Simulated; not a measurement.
Input file for the program: R-B97M-V/def2-TZVPPD on PH3 (SMILES P) with ghost functions. Files ending in .json are basis or fitting sets from the Basis Set Exchange.

Input:
```yaml
crystal:
  periodic: [false, false, false]
  atoms:
    - {symbol: P, position_ang: [-0.32522285, -0.08998074, 4.27360715]}
    - {symbol: H, position_ang: [0.84742164, 0.27935837, 3.56648297]}
    - {symbol: H, position_ang: [-0.56262562, -1.22365779, 3.45491181]}
    - {symbol: H, position_ang: [-1.16045018, 0.75117490, 3.49496925]}
basis:
  gaussian:
    orbitals: def2-TZVPPD.json
    ghost_atoms:
      - {symbol: Si, position_ang: [-0.13344965, 0.05215528, 0.16521351]}
      - {symbol: H, position_ang: [-1.49452903, -0.35409565, 0.58001905]}
      - {symbol: H, position_ang: [-0.06494790, 0.10308216, -1.31344277]}
      - {symbol: H, position_ang: [0.85174509, -0.93032241, 0.66899718]}
      - {symbol: H, position_ang: [0.17409128, 1.39002023, 0.71758852]}
hamiltonian:
  xc: {name: B97M-V}
scf: {lower_state_search: off}
```

The head of its log:

```
WARN dft: RAYON_NUM_THREADS=1 ignored (pool sized by the plan → 1); use --threads N
Functional definition: B97M-V
these checks for a lower state are left out or cut short: stability, starts, cluster_reference, orbital_swaps, neighbouring_geometries, increment
integrals: 0.13 GiB planned
1003 factors; their error is unknown
mean field: 0.93 GiB planned
mean field evaluation 1: about -9334.6183 eV, gradient 1.3e1 eV
mean field evaluation 2: about -9334.9390 eV, gradient 1.1e1 eV
```

### Question
Give the final energy of this run.

### Answer
-343.0636 hartree.
